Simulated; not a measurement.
A set of cells, compared by their volume per atom.

Cell A: Si (diamond, Fd-3m), 2 atoms in the cell, k-point mesh 10×10×10 on the run's own vectors.
```
CELL_PARAMETERS angstrom
      0.00000     2.73499     2.73499
      2.73499     0.00000     2.73499
      2.73499     2.73499     0.00000
ATOMIC_POSITIONS crystal
  Si 0.75000 0.75000 0.75000
  Si 0.50000 0.50000 0.50000
```

Cell B: Si59B5 (R3m), 64 atoms in the cell; this is a structure built by hand that this text hasn't matched to a measured one, k-point mesh 3×3×3 on the run's own vectors.
```xyz
64
Lattice="10.6858 -0.0020 -0.0020 -0.0017 10.6858 0.0020 -0.0017 0.0017 10.6858" Properties=species:S:1:pos:R:3 pbc="T T T"
Si     1.3820     4.0326     1.3903
Si     0.0327     0.0320     2.6766
Si     1.3820     1.3902     4.0327
Si     0.0327     2.6766     0.0320
B      3.8566     4.1563     4.1564
Si     2.6792     0.0332     0.0332
Si     4.0196     1.4064     1.4064
Si     2.8263     2.8638     2.8638
Si     1.5396     4.1344     6.4735
Si     0.0313     0.0339     7.9817
Si     1.3897     1.4027     9.3087
Si    10.6127     2.8583     5.2064
B      4.0015     4.0114     9.3386
Si     2.8145    10.5736     5.1987
Si     3.9804     1.3901     6.6310
Si     2.8047     2.8603     8.0860
Si     1.3897     9.3086     1.4030
Si    10.6127     5.2063     2.8585
Si     1.5396     6.4734     4.1346
Si     0.0313     7.9817     0.0342
B      4.0015     9.3385     4.0116
Si     2.8145     5.1984    10.5738
Si     3.9804     6.6309     1.3903
Si     2.8047     8.0860     2.8605
Si     1.3790     9.3602     6.6342
Si     0.0814     5.3148     7.9318
Si     1.3790     6.6339     9.3604
Si     0.0814     7.9317     5.3151
Si     3.9951     9.3305     9.3308
B      2.8231     5.1899     5.1900
Si     3.8785     6.4733     6.4735
Si     2.6982     7.9316     7.9318
Si     6.6066     3.9933     1.4064
Si     5.1886    10.5746     2.8246
Si     6.6066     1.4063     3.9933
Si     5.1886     2.8243    10.5747
B      9.3601     4.0095     4.0096
Si     7.9784     0.0344     0.0344
Si     9.3248     1.3873     1.3874
Si     8.1240     2.8224     2.8225
Si     6.6228     4.0325     6.6310
Si     5.3365     0.0318     7.9802
Si     6.6237     1.3891     9.3739
Si     5.1492     2.8637     5.1867
Si     9.3681     4.0159     9.3288
Si     7.9798     0.0330     5.3336
Si     9.3901     1.4008     6.6214
Si     7.9811     2.6763     7.9802
Si     6.6237     9.3738     1.3894
Si     5.1492     5.1866     2.8638
Si     6.6228     6.6309     4.0327
Si     5.3365     7.9802     0.0320
Si     9.3681     9.3287     4.0162
Si     7.9798     5.3336     0.0332
Si     9.3901     6.6214     1.4009
Si     7.9811     7.9801     2.6766
Si     6.6103     9.3085     6.6234
Si     5.1527     5.2082     8.0860
Si     6.6103     6.6232     9.3087
Si     5.1527     8.0859     5.2084
Si     9.3449     9.3519     9.3522
Si     8.1251     5.1965     5.1967
Si     9.3385     6.6320     6.6322
Si     7.9791     7.9814     7.9817
```

Computed with an electronic-structure code (plane waves, PAW), the program's default PAW set. Each column's cells are at rest at that level. No structure search was made; lower ones may exist. Larger cells are relaxed from a start prepared with the learned potential CHGNet, on a coarser mesh till forces fall under 0.03 eV/Å, which some starts already meet. The meshes named are those of the closing points.

Values (Å³):

| system | PBE | r2SCAN (own geometry) |
|---|---|---|
| A | 20.46 | 20.17 |
| B | 19.06 | 18.83 |

With PBE the value of A exceeds that of B by 1.4 Å³. With r2SCAN (own geometry) the value of A exceeds that of B by 1.34 Å³.

The program is a code for electronic structure.
